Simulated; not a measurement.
We consider rock-salt SrTe, described by HSE06 (PAW).

Settings: plane-wave cutoff 520 eV, 8×8×8 k mesh, scalar-relativistic PAW data made under PBE.

Cell (relaxed at this level):

```cif
data_Sr4Te4
_chemical_formula_sum 'Sr4 Te4'
_space_group_name_H-M_alt 'Fm-3m'
_space_group_IT_number 225
_space_group_name_Hall '-F 4 2 3'
_cell_length_a 6.69522
_cell_length_b 6.69522
_cell_length_c 6.69522
_cell_angle_alpha 90.000
_cell_angle_beta 90.000
_cell_angle_gamma 90.000
loop_
_atom_site_label
_atom_site_type_symbol
_atom_site_symmetry_multiplicity
_atom_site_Wyckoff_symbol
_atom_site_fract_x
_atom_site_fract_y
_atom_site_fract_z
_atom_site_occupancy
Sr1 Sr 4 a 0.00000 0.00000 0.00000 1
Te1 Te 4 b 0.50000 0.50000 0.50000 1
```
(The calculation used a cell of 2 atoms; values per cell refer to that cell.)

### Question
Predict the Voigt–Reuss–Hill bulk modulus, elastic constant C11, Young modulus, Voigt–Reuss–Hill shear modulus (Hill average), elastic constant C12 and elastic constant C44.

### Answer

- Voigt–Reuss–Hill bulk modulus: 34.3 GPa
- elastic constant C11: 80.0 GPa
- Young modulus: 53.8 GPa
- Voigt–Reuss–Hill shear modulus (Hill average): 21.7 GPa
- elastic constant C12: 11.5 GPa
- elastic constant C44: 15.9 GPa

Elastic constants are with the ions relaxed.

Spin–orbit coupling is not included.

The computed numbers hold no vibrational or temperature effects.

Computing time: about 90 core-minutes (a rough figure).
